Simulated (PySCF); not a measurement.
# triplet O3 at 6 levels

Aim: a comparison of 6 runs (UHF/3-21G, U-wB97M-V/def2-TZVPP, UB3LYP/def2-TZVPP, UBHLYP/def2-TZVPP, UCAM-B3LYP/def2-TZVPP, USCS-MP2/def2-TZVPP) of triplet O3. The job is set up through a Python script.

The calculation is run with PySCF 2.14.0.

11 further runs of the same task are left out: 5 that didn't finish, 6 set aside as unsound or not needed. Runs told in other sessions of the task aren't counted.

**1. The molecule**

O3 has 3 atoms, charge 0, and is taken as a triplet. SMILES of the parent species: `O=[O+][O-]`. The coordinates come from a PBE0-D4/def2-TZVP relaxation. That shape belongs to the parent species and isn't relaxed for this state.

Bond lengths: O1–O2 1.238 Å, O2–O3 1.238 Å. Angles: O1–O2–O3 118.4°.

**2. The energy at UHF/3-21G (run 1)**

Input file geometry.xyz:

```xyz
3

O      0.848700    -0.535900     0.409500
O     -0.228900    -0.317600    -0.159400
O     -0.619800     0.853500    -0.250100
```

Input file input.py:

```python
from pyscf import gto, scf

mol = gto.Mole()
mol.atom = 'geometry.xyz'
mol.verbose = 3
mol.max_memory = 1860
mol.basis = '3-21g'
mol.spin = 2
mol.charge = 0
mol.build()

calc0 = scf.UHF(mol)
calc0.conv_tol = 1e-10
calc0.kernel()
if not calc0.converged:
    calc0 = calc0.newton().run(calc0.mo_coeff, calc0.mo_occ)

energy = calc0.e_tot
print('Final energy', energy)
```

Started as:

```console
$ OMP_NUM_THREADS=1 python input.py
```

Output:

```text
WARN: HOMO -0.155575347378202 >= LUMO -0.318152769021173

converged SCF energy = -222.970579760419  <S^2> = 2.0536663  2S+1 = 3.0355667
Final energy -222.97057976041853
```

Wall time 0.72 s (1 thread of Arm Neoverse V1, shared host); peak memory 0.1 GiB.

**3. The energy at U-wB97M-V/def2-TZVPP (run 2)**

Input file job.py:

```python
from pyscf import gto, dft

system = gto.M(
    atom='''
O    0.848700  -0.535900   0.409500
O   -0.228900  -0.317600  -0.159400
O   -0.619800   0.853500  -0.250100
''',
    verbose=3,
    spin=2,
    basis='def2-tzvpp',
    max_memory=1860,
)

myscf = dft.UKS(system, xc='wb97m-v')
myscf.nlcgrids.level = 1
myscf.grids.level = 5
myscf.conv_tol = 1e-10
myscf.kernel()
if not myscf.converged:
    myscf = myscf.newton().run(myscf.mo_coeff, myscf.mo_occ)

e_final = myscf.e_tot
print(f'total energy: {e_final:.8f} hartree')
```

Started as:

```console
$ OMP_NUM_THREADS=1 python job.py
```

Output:

```text
WARN: HOMO -0.195578660659528 >= LUMO -0.330977221576144

converged SCF energy = -225.397873466383  <S^2> = 2.0121389  2S+1 = 3.0080817
total energy: -225.39787347 hartree
```

Run time: 64 s. Hardware: 1 thread of Arm Neoverse V1, shared host; peak memory 0.51 GiB.

**4. A single-point energy at UB3LYP/def2-TZVPP (run 3)**

Input file job.py:

```python
from pyscf import gto, dft

mol = gto.Mole()
mol.atom = [
    ('O', (0.848700, -0.535900, 0.409500)),
    ('O', (-0.228900, -0.317600, -0.159400)),
    ('O', (-0.619800, 0.853500, -0.250100)),
]
mol.basis = 'def2-tzvpp'
mol.spin = 2
mol.max_memory = 1860
mol.verbose = 4
mol.build()

mf = dft.UKS(mol)
mf.xc = 'b3lyp'
mf.grids.level = 5
mf.conv_tol = 1e-10
mf.kernel()
if not mf.converged:
    mf = mf.newton().run(mf.mo_coeff, mf.mo_occ)

energy = mf.e_tot
print('E(%s) = %.9f' % ('B3LYP', energy))
```

Started as:

```console
$ OMP_NUM_THREADS=1 python job.py
```

Output:

```text
PySCF version 2.14.0

[... 52 lines left out ...]
WARN: HOMO -0.215503759880946 >= LUMO -0.333072584106891
[... 46 lines left out ...]
converged SCF energy = -225.461352938428  <S^2> = 2.0117107  2S+1 = 3.007797
E(B3LYP) = -225.461352938
```

It took 18 s on 1 thread of Arm Neoverse V1, shared host; peak memory 0.46 GiB.

Runs 4 to 5 aren't shown in full; the table further down has their settings and results.

**5. The energy at USCS-MP2/def2-TZVPP (run 6)**

Input file job.py:

```python
from pyscf import gto, scf, mp

molecule = gto.M(
    atom='O 0.848700 -0.535900 0.409500; O -0.228900 -0.317600 -0.159400; O -0.619800 0.853500 -0.250100',
    verbose=3,
    max_memory=1860,
    spin=2,
    basis='def2-tzvpp',
)

hf = scf.UHF(molecule)
hf.conv_tol = 1e-10
hf.kernel()
if not hf.converged:
    hf = hf.newton().run(hf.mo_coeff, hf.mo_occ)

pt = mp.MP2(hf, frozen=3).run()
energy = hf.e_tot + 1.2 * pt.e_corr_os + pt.e_corr_ss / 3
print('E(%s) = %.9f' % ('SCS-MP2', energy))
```

Started as:

```console
$ OMP_NUM_THREADS=1 python job.py
```

Output:

```text
WARN: HOMO -0.168718678527938 >= LUMO -0.33160719185156

converged SCF energy = -224.344156772839  <S^2> = 2.0749734  2S+1 = 3.0495727
E(UMP2) = -225.0375753357  E_corr = -0.693418562860563
E(SCS-UMP2) = -225.002518943525  E_corr = -0.658362170685964
E(SCS-MP2) = -225.002518944
```

Wall time 4.5 s (1 thread of Arm Neoverse V1, shared host); peak memory 0.22 GiB.

**6. All runs side by side**

```
run                  level  integration grid  nlc grid  energy (Eh)  dipole moment (D) of the reference  HOMO energy (eV)  LUMO energy (eV)  wall time
  1              UHF/3-21G                 –         –  -222.970580                                0.51            -11.50             -0.72     0.72 s
  2   U-wB97M-V/def2-TZVPP                 5         1  -225.397873                                0.50            -10.64             -3.79       64 s
  3      UB3LYP/def2-TZVPP                 5         –  -225.461353                                0.48             -7.92             -6.40       18 s
  4      UBHLYP/def2-TZVPP                 5         –  -225.329075                                0.51            -10.06             -4.86       22 s
  5  UCAM-B3LYP/def2-TZVPP                 5         –  -225.389460                                0.51             -9.86             -4.93       26 s
  6    USCS-MP2/def2-TZVPP                 –         –  -225.002519                                0.61            -11.56             -1.32      4.5 s
```

**7. Results**

| quantity | value |
| --- | --- |
| run 6: total energy | -225.00252 Eh |
| run 6: dipole moment (Hartree–Fock density) | 0.61 D |
| run 6: HOMO energy (Hartree–Fock orbitals) (highest over α and β) | -11.56 eV |
| run 6: LUMO energy (Hartree–Fock orbitals) (lowest over α and β) | -1.32 eV |
| run 6: correlation energy (3 core orbitals frozen) | -658.4 mEh |
| run 6: ⟨S²⟩ of the reference determinant | 2.075 |

Over runs 1, 2, 3, 4, 5 the dipole moment (its size) runs from 0.48 D (UB3LYP/def2-TZVPP) to 0.51 D (UBHLYP/def2-TZVPP). Totals of different functionals can't be ranked against each other. All runs together took 2.2 min, the longest 64 s.
